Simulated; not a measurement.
Program: an electronic-structure code. Geometries: PBE0-D4/def2-TZVP. ΔE: electronic, gas phase. CBS: MP2 limit from def2 TZ/QZ plus the TZ coupled-cluster correction, frozen cores. DFT in def2-TZVPP. B3LYP here is the variant with VWN-RPA as its local correlation; programs differ in this.

Reaction (formal exchange of groups at a C–C bond): `CC(C)F` + `C1CCC1` → `CC1CCC1` + `CCF`

```csv
level,ΔE (kcal/mol),difference from CCSD(T)/CBS
PBE-D4,2.7,0.0
r2SCAN-D4,3.3,0.6
PBE0-D4,2.7,0.0
B3LYP-D4,2.6,-0.1
ωB97X-V,2.9,0.2
ωB97M-V,3.0,0.3
B2PLYP,3.0,0.3
PBE,3.2,0.5
r2SCAN,3.5,0.8
PBE0,3.2,0.5
B3LYP,3.3,0.6
HF/def2-TZVPP,3.3,0.6
MP2/def2-TZVPP,2.3,-0.4
SCS-MP2/def2-TZVPP,2.4,-0.3
CCSD/def2-TZVPP,2.7,0.0
CCSD(T)/def2-TZVPP,2.6,-0.1
HF/def2-QZVPP,3.3,0.6
MP2/def2-QZVPP,2.4,-0.3
SCS-MP2/def2-QZVPP,2.4,-0.3
HF/CBS(def2),3.3,0.6
MP2/CBS(def2),2.5,-0.2
CCSD/CBS(def2),2.8,0.1
CCSD(T)/CBS,2.7,0
```

Largest T1 diagnostic among the species: 0.010.

In def2-TZVPP, CCSD(T) changes the Hartree–Fock value by −0.7 kcal/mol (the triples alone add −0.1 kcal/mol) and MP2 changes it by −1.0 kcal/mol. The D4 term adds −0.7 kcal/mol with B3LYP and −0.4 kcal/mol with PBE0; it sums over pairs of atoms, weighted by their polarisabilities, and B3LYP, whose exchange is more repulsive, gets the larger term.

CCSD(T)/CBS has its own doubt, a few kJ/mol and more with outer-core shells, so smaller differences from it don't rank the levels.

Wall-clock times of runs on species here (8 to 15 atoms): PBE-D4/def2-TZVPP single point (4 runs), 1.6 to 3.5 s each; r2SCAN-D4/def2-TZVPP single point (4 runs), 3 to 6 s each; PBE0-D4/def2-TZVP relaxation (4 runs), 9.5 to 28 s each; CCSD(T)/def2-TZVPP single point (4 runs), 9.5 s to 14 min each. They ran on 2 to 4 threads of Arm Neoverse V1 (where recorded). Some hosts were shared with other jobs. The program was a development build.
